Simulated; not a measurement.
**What a trial cell of Li₂B₃ relaxes into**

The calculation used DFT PBE, scalar-relativistic, plane waves, PAW. Cutoff 420 eV, Γ-centred k mesh, Gaussian smearing, no spin polarisation in the final step.

Li₂B₃ was placed on the tetradymite structure type (R-3m, No. 166), with Li in place of Bi, B in place of Te, at a guessed volume.

```yaml
crystal:
  lattice:
    - [1.40231, 0.80962, 6.50041]
    - [-1.40231, 0.80962, 6.50041]
    - [0.00000, -1.61925, 6.50041]
  atoms:
    - { symbol: Li, position: [0.40000, 0.40000, 0.40000] }
    - { symbol: Li, position: [0.60000, 0.60000, 0.60000] }
    - { symbol: B, position: [0.00000, 0.00000, 0.00000] }
    - { symbol: B, position: [0.20950, 0.20950, 0.20950] }
    - { symbol: B, position: [0.79050, 0.79050, 0.79050] }
```

Cell and atoms relax at zero pressure; the relaxation can't lower the symmetry of the start. After a coarse first stage the cell is made exact in the group found at 0.06 Å.

Energies over the elements count from the elements' standard structures at the same level, with no empirical corrections.

(1) Describe the relaxed structure.

(2) What are its volume, energy, density and gap?

## Answers

(1) It keeps R-3m (No. 166), but not the shape of the type it started on. Conventional cell: a = 2.916 Å, c = 20.636 Å. Around Li lie 6 B at 2.31–2.33 Å and 3 B at 2.49 Å; B on Wyckoff site a (1 atom of the primitive cell) has 6 Li at 2.49 Å and 6 B at 2.92 Å; B on Wyckoff site c (2 atoms of the primitive cell) is coordinated by 3 B at 1.68 Å.

```
Li B
1.0
     1.45794    0.84174    6.87872
    -1.45794    0.84174    6.87872
     0.00000   -1.68348    6.87872
Li B
2 3
Cartesian
  0.0000 0.0000 8.7197
  0.0000 0.0000 11.9164
  0.0000 0.0000 0.0000
  0.0000 0.0000 3.4273
  0.0000 0.0000 17.2088
```

(2) The volume per atom is 10.13 Å³, the density is 1.52 g/cm³ and the energy over the elements is 0.50 eV/atom. The gap on the 12×12×12 mesh is 0 eV (a metal).

The final run used a 12×12×12 mesh on its 5-atom cell and 0.10 eV smearing. The k mesh leaves about 4 meV/atom of noise in metals. Symmetry constrained the relaxation, so the result can be a saddle point. The steps took roughly 70 core-seconds in all.

Cost: 3 runs of about 1.1 core-minutes in all, on Intel Xeon Platinum 8259CL (Skylake/Cascade Lake) (shared hosts).